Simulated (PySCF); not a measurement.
## Computed properties of ClH, SMILES Cl

hydrogen chloride (ClH), SMILES Cl. Geometry optimised at B3LYP-D3(BJ)/def2-TZVPD. A diatomic molecule has no other conformers. All values are computed for the isolated molecule unless a solvent is named; none is compared with measurement here.

**Structure.** The optimised structure has C∞v symmetry. All 1 harmonic modes at B3LYP-D3(BJ)/def2-TZVPD (PySCF) are real, so it is a minimum.

**Vibrations.** The strongest infrared lines (harmonic, unscaled, degenerate partners summed) lie at 2941 cm⁻¹ (41 km/mol, H 97 %). The softest mode is at 2941 cm⁻¹ and the zero-point energy is 4.2 kcal/mol.

**Electronic structure.** CAM-B3LYP/def2-TZVPD (PySCF) places the frontier levels at -10.95 and 0.59 eV, a gap of 11.54 eV, and gives a dipole moment of 1.13 D and a mean polarisability of 17.7 bohr³. PBE/def2-TZVPD (PySCF) at the same geometry gives -8.04 and -1.00 eV, so its gap is 4.50 eV narrower. An orbital gap is neither the optical nor the fundamental gap.

**Excitations.** TDA-M06-2X/def2-TZVPD (PySCF) has S1 at 7.63 eV (162 nm, f = 0.035, weak); the most intense of the 10 singlets computed lies at 9.88 eV (f = 0.27). Strengths of degenerate partners are summed. T1 (TDA) is at 7.10 eV, 0.53 eV under S1. TDA-PBE/def2-TZVPD (PySCF) puts S1 at 7.28 eV. No vertical singlet excitation falls in the visible range (under 3.1 eV).

**NMR.** GIAO shifts at PBE0/pcSseg-2 (PySCF) (non-relativistic, atoms alike by connectivity averaged): ¹H at 1.0 ppm against TMS. Without spin–orbit terms, shifts of atoms bonded to Cl or Br come out too high.

**Solvation.** SMD-PBE0/6-31G* (PySCF) gives -2.0 kcal/mol in water, -4.0 kcal/mol in ethanol, -2.5 kcal/mol in toluene (1 M in both phases, gas-phase geometry). These values are for the intact, undissociated molecule. In water HCl ionises almost completely, which the model leaves out, so they don't rank the solvents by how well they dissolve HCl.
